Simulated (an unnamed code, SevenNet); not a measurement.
**LiTaO3 (R3c, No. 161): properties by level of theory**

```tsv
level (code)	lattice constant a (Å)	lattice parameter c (Å)
SevenNet-0	5.201	13.936
PBEsol (unnamed code)	5.139	13.765
HSE06 (unnamed code)	5.139	13.777
```

The unnamed code's density-functional and Hartree–Fock values are scalar-relativistic unless marked +SOC, with PAW data made under PBE.

Computed values are for the static lattice.

The unnamed code is a program for electronic structure.
